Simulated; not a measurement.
Band gap of SiC (P6₃mc, No. 186, 12 atoms in the cell) at several levels of theory

No measured gap is used here.

```json
[
 {"level (code)": "LDA", "value (eV)": "(withheld)", "cell (Å³/atom)": "10.36"},
 {"level (code)": "PBE", "value (eV)": "2.03 (indirect)", "cell (Å³/atom)": "10.36"},
 {"level (code)": "PBEsol", "value (eV)": "(withheld)", "cell (Å³/atom)": "10.36"},
 {"level (code)": "PBE-D3(BJ)", "value (eV)": "2.02 (indirect)", "cell (Å³/atom)": "10.28"},
 {"level (code)": "r²SCAN", "value (eV)": "(withheld)", "cell (Å³/atom)": "10.36"},
 {"level (code)": "r²SCAN+rVV10", "value (eV)": "2.35 (indirect)", "cell (Å³/atom)": "10.30"},
 {"level (code)": "HSE06", "value (eV)": "2.92 (indirect)", "cell (Å³/atom)": "10.28"},
 {"level (code)": "G0W0@PBE", "value (eV)": "3.08 (indirect)", "cell (Å³/atom)": "10.36"},
 {"level (code)": "G0W0@PBE+SOC", "value (eV)": "3.07", "cell (Å³/atom)": "10.36"}
]
```

Fill in the missing entries.


- LDA, value (eV): 1.98 (indirect)
- PBEsol, value (eV): 1.92 (indirect)
- r²SCAN, value (eV): 2.39 (indirect)

Computed values are for a static lattice.  PBE-D3(BJ), r²SCAN+rVV10, HSE06: the relaxation could not lower the start's symmetry, so the cell can be a saddle point above a distorted one. G0W0@PBE, G0W0@PBE+SOC: the correction to the complete basis was taken at k points off the band edges. G0W0@PBE+SOC: spin–orbit coupling enters as the shift of the gap found with a semilocal functional. Values are at the measured cell; PBE-D3(BJ) at the level's own equilibrium cell; r²SCAN+rVV10 at the level's own relaxed cell; HSE06 at the level's own equilibrium cell. Cutoffs and k meshes differ between the levels. The program's density-functional and Hartree–Fock values are scalar-relativistic unless marked +SOC, with PAW data made under PBE.
